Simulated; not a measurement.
Structure relaxation of CuMo3

All numbers below come from an electronic-structure code, DFT r2SCAN, scalar-relativistic, plane waves, PAW. Cutoff 500 eV, Γ-centred k mesh, Gaussian smearing, no spin polarisation in the final step.

The start puts CuMo3 on the Cu3Au (L1_2) structure type (Pm-3m, No. 221), with Cu in place of Au, Mo in place of Cu, at a guessed volume.

```xyz
4
Lattice="3.8183 0.0000 0.0000 0.0000 3.8183 0.0000 0.0000 0.0000 3.8183" Properties=species:S:1:pos:R:3 pbc="T T T"
Cu    0.0000    0.0000    0.0000
Mo    0.0000    1.9091    1.9091
Mo    1.9091    0.0000    1.9091
Mo    1.9091    1.9091    0.0000
```

Cell and atoms relax at zero pressure; the relaxation can't lower the symmetry of the start. After a coarse first stage the cell is made exact in the group found at 0.06 Å.

Formation energies are uncorrected and refer to the elements' standard structures at the same level.

Problem. Describe the relaxed structure.

Solution. It keeps Pm-3m (No. 221). The result has the Cu3Au (L1_2) structure. Conventional cell: a = 3.874 Å. Cu has 12 Mo at 2.74 Å; Mo has 4 Cu at 2.74 Å and 8 Mo at 2.74 Å.

Space group Pm-3m (No. 221). a = 3.874 Å, b = 3.874 Å, c = 3.874 Å, α = 90.00°, β = 90.00°, γ = 90.00°
```csv
atom,site,symmetry,x,y,z
Cu,1a,m-3m,0.0000,0.0000,0.0000
Mo,3c,4/mm.m,0.0000,0.5000,0.5000
```

Problem. What are its volume, energy, density and gap?

Solution. The volume per atom is 14.54 Å³, the density is 10.03 g/cm³ and the energy over the elements is 0.21 eV/atom. The gap on the 12×12×12 mesh is 0 eV (a metal).

The final run used a 12×12×12 mesh on its 4-atom cell and 0.10 eV smearing. The k mesh leaves about 4 meV/atom of noise in metals. Symmetry constrained the relaxation, so the result can be a saddle point.

Cost: 3 runs of about 0.99 core-minutes in all, on Intel Xeon 6975P-C (Granite Rapids) (shared hosts).